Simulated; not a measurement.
# CH7FSi: a reaction over two bond lengths

How does the energy of the system FH₃Si + CH₄ change over two coordinates at once? A grid of runs gives the map.

Method: RKS BHLYP-D4/def2-SVP; program: unnamed code.

### 1 Reference run: CH₇FSi, relaxed

input.yaml

```yaml
crystal:
  periodic: [false, false, false]
  atoms:
    - { symbol: Si, position_ang: [-0.612928, 0.411436, -0.758819] }
    - { symbol: F, position_ang: [1.323639, 0.897709, -0.928416] }
    - { symbol: H, position_ang: [-0.490978, -0.200504, -2.123917] }
    - { symbol: H, position_ang: [-1.898567, -0.214065, -0.234808] }
    - { symbol: H, position_ang: [-0.895756, 1.880793, -0.647228] }
    - { symbol: H, position_ang: [1.071583, 0.19266, 0.016098] }
    - { symbol: C, position_ang: [0.346632, -0.577407, 0.923738] }
    - { symbol: H, position_ang: [-0.282444, -0.153275, 1.728415] }
    - { symbol: H, position_ang: [1.389512, -0.618038, 1.324855] }
    - { symbol: H, position_ang: [0.049507, -1.619307, 0.700182] }
basis:
  gaussian: { orbitals: def2-SVP }
hamiltonian:
  xc: { name: BHLYP }
  dispersion: d4
output:
  forces: true
relax:
  f_tol: 0.02
  max_steps: 120
  constraints:
    - { distance: [0, 6] }
    - { distance: [1, 5] }
    - { distance: [0, 1] }
    - { distance: [5, 6] }
  escape_saddle: false
```

Started as:

```sh
> dft run input.yaml --threads 1 --pin off --max-ram 2560MiB --backend cpu --events-out ev --progress --plain --runs-dir out
```

The log of the run:

```text
Warning: RAYON_NUM_THREADS=1 ignored (pool sized by the plan → 1); use --threads N
The last accepted step is kept in <dir> (removed where the run ends without a failure and the disk answers)
Engine: dft, aarch64-unknown-linux-gnu
Functional definition: BHLYP
  parameter a = 0.5
  exchange = (1 - a)*b88_x + a*exact_x
  correlation = lyp_c
866 factors; integrals over basis functions are off by at most 5.8e-4 eV
mean field evaluation 1: about -11733.7917 eV, gradient 3.6e1 eV
mean field evaluation 2: about -11734.3615 eV, gradient 3.3e1 eV
mean field evaluation 4: about -11736.3575 eV, gradient 1.4e0 eV
mean field evaluation 8: about -11736.3772 eV, gradient 5.5e-3 eV
mean field -11736.37720084 eV, -431.3039069288 hartree, gradient 6.6e-5 eV, S^2 0.000000; 0 other end points of the search recorded, 0 dependent functions left out
the calculation of the forces begins
reference -11736.37736003 eV, -431.3039127787 hartree; 18, 18 occupied and 63, 63 virtual orbitals, 866 factors
relax step   1: F+E_penalty+E_count = -11736.53989210 eV  Δ(F+E_penalty+E_count) = +0.000e0 eV  max|allowed force component| = 5.273e-1 eV/Å  Δτ_max = 0.0000 Å  (23 SCF iters, accepted)
  distance Si 0 - C 6 held at 2.174756 Å   reaction = +3.9667e-3 eV/Å
  distance F 1 - H 5 held at 1.205294 Å   reaction = +1.1852e0 eV/Å
  distance Si 0 - F 1 held at 2.003875 Å   reaction = -8.2106e-2 eV/Å
  distance H 5 - C 6 held at 1.393688 Å   reaction = +4.3216e-1 eV/Å
these checks for a lower state are left out or cut short: starts, cluster_reference, orbital_swaps, neighbouring_geometries, increment
866 factors; integrals over basis functions are off by at most 5.4e-4 eV
mean field evaluation 16: about -11736.3985 eV, gradient 5.9e-3 eV
mean field -11736.41389663 eV, -431.3052554739 hartree, gradient 2.2e-5 eV, S^2 0.000000; 0 other end points of the search recorded, 0 dependent functions left out
the calculation of the forces begins
reference -11736.41405477 eV, -431.3052612856 hartree; 18, 18 occupied and 63, 63 virtual orbitals, 866 factors
relax step   2: F+E_penalty+E_count = -11736.57687861 eV  Δ(F+E_penalty+E_count) = -3.699e-2 eV  max|allowed force component| = 1.437e-1 eV/Å  Δτ_max = 0.0330 Å  (29 SCF iters, accepted)
  distance Si 0 - C 6 held at 2.174756 Å   reaction = +3.8123e-1 eV/Å
  distance F 1 - H 5 held at 1.205294 Å   reaction = +1.2214e0 eV/Å
  distance Si 0 - F 1 held at 2.003875 Å   reaction = -7.7917e-3 eV/Å
  distance H 5 - C 6 held at 1.393688 Å   reaction = +5.1171e-1 eV/Å
these checks for a lower state are left out or cut short: starts, cluster_reference, orbital_swaps, neighbouring_geometries, increment
866 factors; integrals over basis functions are off by at most 5.2e-4 eV
mean field -11736.41592234 eV, -431.3053299177 hartree, gradient 2.0e-5 eV, S^2 0.000000; 0 other end points of the search recorded, 0 dependent functions left out
the calculation of the forces begins
reference -11736.41608030 eV, -431.3053357226 hartree; 18, 18 occupied and 63, 63 virtual orbitals, 866 factors
relax step   3: F+E_penalty+E_count = -11736.57895675 eV  Δ(F+E_penalty+E_count) = -2.078e-3 eV  max|allowed force component| = 1.900e-2 eV/Å  Δτ_max = 0.0103 Å  (23 SCF iters, accepted)
  distance Si 0 - C 6 held at 2.174756 Å   reaction = +4.8423e-1 eV/Å
  distance F 1 - H 5 held at 1.205294 Å   reaction = +1.2199e0 eV/Å
  distance Si 0 - F 1 held at 2.003875 Å   reaction = +1.2946e-3 eV/Å
  distance H 5 - C 6 held at 1.393688 Å   reaction = +5.5992e-1 eV/Å
866 factors; integrals over basis functions are off by at most 5.2e-4 eV
mean field evaluation 32: about -11736.3789 eV, gradient 3.5e0 eV
mean field -11736.41592234 eV, -431.3053299177 hartree, gradient 2.0e-5 eV, S^2 0.000000; 1 other end points of the search recorded, 0 dependent functions left out
the calculation of the forces begins
reference -11736.41608030 eV, -431.3053357226 hartree; 18, 18 occupied and 63, 63 virtual orbitals, 866 factors
Total energy: -11736.57911471 eV, -431.3113271266 hartree
Atom 0 at    -0.621399     0.407106    -0.758580 Å, force     0.214991    -0.227429     0.379539 eV/Å
Atom 1 at     1.311794     0.906024    -0.929931 Å, force    -0.261866    -0.710472     0.952029 eV/Å
Atom 2 at    -0.474924    -0.204481    -2.089315 Å, force     0.017485    -0.000142    -0.011275 eV/Å
Atom 3 at    -1.884096    -0.206263    -0.250027 Å, force    -0.011136    -0.014571     0.019001 eV/Å
Atom 4 at    -0.882215     1.849924    -0.631916 Å, force     0.014162     0.016395    -0.003293 eV/Å
Atom 5 at     1.059797     0.199107     0.013202 Å, force    -0.044444     0.408663    -0.593476 eV/Å
Atom 6 at     0.344413    -0.577404     0.922940 Å, force     0.080143     0.524742    -0.738645 eV/Å
Atom 7 at    -0.267959    -0.149577     1.716296 Å, force    -0.006972     0.009695     0.002301 eV/Å
Atom 8 at     1.375533    -0.624190     1.304355 Å, force     0.005679    -0.002181    -0.000270 eV/Å
Atom 9 at     0.039256    -1.600243     0.703076 Å, force    -0.008043    -0.004701    -0.005912 eV/Å
Dipole moment:    -0.068484    -0.258682     0.353119 e Å
```

It took 12 s on 1 thread of Arm Neoverse V1, shared host; peak memory 0.15 GiB.

Step by step:

```tsv
step	energy from step 1 (eV)	largest force component (eV/Å)
1	0.0000	0.5273
2	-0.0370	0.1437
3	-0.0391	0.0190
```

Distances of close pairs at the start and the end, largest changes first:

```tsv
bond	before (Å)	after (Å)	change (Å)
Si1–H4	1.523	1.493	-0.030
Si1–H3	1.501	1.472	-0.029
Si1–H5	1.500	1.472	-0.029
C7–H9	1.118	1.100	-0.018
C7–H10	1.106	1.090	-0.016
C7–H8	1.106	1.090	-0.016
```

### 2 The grid

First coordinate, distance F2–H6 (bond that forms): 11 values from 0.819 to 2.319 Å. Second coordinate, distance Si1–F2 (bond that breaks): 11 values from 1.539 to 2.739 Å.

Relaxed at each point: all other coordinates. Energies count from a guessed transition structure relaxed with its forming and breaking bonds held. Points are written as (first, second).

Of the runs on the grid, 3 are shown in the steps below; the others differ only in the two coordinates.

### 3 The run at (2.319 Å, 2.173 Å)

input.yaml

```yaml
crystal:
  periodic: [false, false, false]
  atoms:
    - { symbol: Si, position_ang: [-1.503522, 1.21557, -2.162906] }
    - { symbol: F, position_ang: [-0.384347, 0.301513, -0.539984] }
    - { symbol: H, position_ang: [-0.851144, 0.633929, -3.342759] }
    - { symbol: H, position_ang: [-2.867686, 0.747453, -1.88745] }
    - { symbol: H, position_ang: [-1.255999, 2.644232, -1.931349] }
    - { symbol: H, position_ang: [0.824109, -0.66671, 1.186266] }
    - { symbol: C, position_ang: [1.365854, -1.103121, 1.963262] }
    - { symbol: H, position_ang: [0.981597, -0.752779, 2.923535] }
    - { symbol: H, position_ang: [2.419713, -0.830125, 1.87738] }
    - { symbol: H, position_ang: [1.27163, -2.189962, 1.914107] }
basis:
  gaussian: { orbitals: def2-SVP }
hamiltonian:
  xc: { name: BHLYP }
  dispersion: d4
output:
  forces: true
relax:
  f_tol: 0.02
  max_steps: 50
  escape_saddle: false
  constraints: [{ distance: [1, 5] }, { distance: [0, 1] }]
scf:
  lower_state_search: "off"
```

Started as:

```sh
> dft run input.yaml --threads 1 --pin off --max-ram 2560MiB --backend cpu --events-out ev --progress --plain --runs-dir out
```

The log of the run:

```text
Warning: RAYON_NUM_THREADS=1 ignored (pool sized by the plan → 1); use --threads N
[... 6 set-up lines as earlier in the session ...]
these checks for a lower state are left out or cut short: stability, starts, cluster_reference, orbital_swaps, neighbouring_geometries, increment
860 factors; integrals over basis functions are off by at most 3.2e-4 eV
mean field evaluation 1: about -11732.4680 eV, gradient 4.8e1 eV
mean field evaluation 2: about -11729.2452 eV, gradient 6.7e1 eV
mean field evaluation 4: about -11737.3329 eV, gradient 1.5e0 eV
mean field evaluation 8: about -11737.3596 eV, gradient 3.8e-2 eV
mean field evaluation 16: about -11737.3596 eV, gradient 4.8e-6 eV
mean field -11737.35956657 eV, -431.3400082035 hartree, gradient 4.8e-6 eV, S^2 0.000000; 0 other end points of the search recorded, 0 dependent functions left out
the calculation of the forces begins
reference -11737.35975917 eV, -431.3400152812 hartree; 18, 18 occupied and 63, 63 virtual orbitals, 860 factors
relax step   1: F+E_penalty+E_count = -11737.45533583 eV  Δ(F+E_penalty+E_count) = +0.000e0 eV  max|allowed force component| = 1.397e0 eV/Å  Δτ_max = 0.0000 Å  (13 SCF iters, accepted)
  distance F 1 - H 5 held at 2.319000 Å   reaction = +1.5147e0 eV/Å
  distance Si 0 - F 1 held at 2.173000 Å   reaction = +5.9502e0 eV/Å
these checks for a lower state are left out or cut short: stability, starts, cluster_reference, orbital_swaps, neighbouring_geometries, increment
860 factors; integrals over basis functions are off by at most 3.2e-4 eV
mean field -11737.40763172 eV, -431.3417745650 hartree, gradient 7.5e-6 eV, S^2 0.000000; 0 other end points of the search recorded, 0 dependent functions left out
the calculation of the forces begins
reference -11737.40782610 eV, -431.3417817084 hartree; 18, 18 occupied and 63, 63 virtual orbitals, 860 factors
relax step   2: F+E_penalty+E_count = -11737.50291118 eV  Δ(F+E_penalty+E_count) = -4.758e-2 eV  max|allowed force component| = 3.391e-1 eV/Å  Δτ_max = 0.0840 Å  (21 SCF iters, accepted)
  distance F 1 - H 5 held at 2.319000 Å   reaction = +1.9717e-1 eV/Å
  distance Si 0 - F 1 held at 2.173000 Å   reaction = +5.0225e0 eV/Å
these checks for a lower state are left out or cut short: stability, starts, cluster_reference, orbital_swaps, neighbouring_geometries, increment
860 factors; integrals over basis functions are off by at most 3.3e-4 eV
mean field -11737.41851988 eV, -431.3421746975 hartree, gradient 8.0e-6 eV, S^2 0.000000; 0 other end points of the search recorded, 0 dependent functions left out
the calculation of the forces begins
reference -11737.41871365 eV, -431.3421818184 hartree; 18, 18 occupied and 63, 63 virtual orbitals, 860 factors
relax step   3: F+E_penalty+E_count = -11737.51371972 eV  Δ(F+E_penalty+E_count) = -1.081e-2 eV  max|allowed force component| = 5.891e-2 eV/Å  Δτ_max = 0.0257 Å  (22 SCF iters, accepted)
  distance F 1 - H 5 held at 2.319000 Å   reaction = +7.2861e-2 eV/Å
  distance Si 0 - F 1 held at 2.173000 Å   reaction = +5.0790e0 eV/Å
these checks for a lower state are left out or cut short: stability, starts, cluster_reference, orbital_swaps, neighbouring_geometries, increment
860 factors; integrals over basis functions are off by at most 3.3e-4 eV
mean field evaluation 32: about -11737.4187 eV, gradient 1.3e-1 eV
mean field -11737.41870851 eV, -431.3421816294 hartree, gradient 1.1e-6 eV, S^2 0.000000; 0 other end points of the search recorded, 0 dependent functions left out
the calculation of the forces begins
reference -11737.41890224 eV, -431.3421887490 hartree; 18, 18 occupied and 63, 63 virtual orbitals, 860 factors
relax step   4: F+E_penalty+E_count = -11737.51387206 eV  Δ(F+E_penalty+E_count) = -1.523e-4 eV  max|allowed force component| = 6.685e-3 eV/Å  Δτ_max = 0.0021 Å  (14 SCF iters, accepted)
  distance F 1 - H 5 held at 2.319000 Å   reaction = +5.2804e-2 eV/Å
  distance Si 0 - F 1 held at 2.173000 Å   reaction = +5.0848e0 eV/Å
Total energy: -11737.51406579 eV, -431.3456859450 hartree
Atom 0 at    -1.505472     1.216965    -2.165458 Å, force     2.617696    -2.140461     3.799320 eV/Å
Atom 1 at    -0.387079     0.302474    -0.542242 Å, force    -2.588969     2.117196    -3.757930 eV/Å
Atom 2 at    -0.887223     0.663867    -3.375224 Å, force     0.002841    -0.002520    -0.004493 eV/Å
Atom 3 at    -2.885501     0.776775    -1.934310 Å, force    -0.005453    -0.001880     0.001116 eV/Å
Atom 4 at    -1.288262     2.655358    -1.976957 Å, force     0.001210     0.005605     0.001243 eV/Å
Atom 5 at     0.822079    -0.665349     1.183741 Å, force    -0.026864     0.021461    -0.038286 eV/Å
Atom 6 at     1.389097    -1.121740     1.996466 Å, force    -0.004574     0.003774    -0.006685 eV/Å
Atom 7 at     1.004776    -0.771244     2.956749 Å, force     0.002152    -0.001756     0.000953 eV/Å
Atom 8 at     2.442930    -0.848451     1.910166 Å, force     0.000209    -0.001649     0.002414 eV/Å
Atom 9 at     1.294861    -2.208654     1.947170 Å, force     0.001752     0.000229     0.002350 eV/Å
Dipole moment:    -0.544598     0.444463    -0.789246 e Å
Checks for a lower state left out: stability, starts, cluster_reference, orbital_swaps, neighbouring_geometries, increment
```

Wall time 7.6 s (1 thread of Arm Neoverse V1, shared host); peak memory 0.14 GiB.

Along the way:

```tsv
step	energy from step 1 (eV)	largest force component (eV/Å)
1	0.0000	1.3969
2	-0.0476	0.3391
3	-0.0584	0.0589
4	-0.0585	0.0067
```

Distances of close pairs at the start and the end, largest changes first:

```tsv
bond	before (Å)	after (Å)	change (Å)
H6–C7	1.043	1.091	+0.048
Si1–H4	1.468	1.467	-0.001
Si1–H3	1.468	1.467	-0.001
Si1–H5	1.468	1.467	-0.001
C7–H9	1.092	1.092	+0.000
C7–H10	1.092	1.092	+0.000
C7–H8	1.092	1.092	+0.000
```

On the map this point reads −0.93 eV.

(Continued in part 2 of 2.)
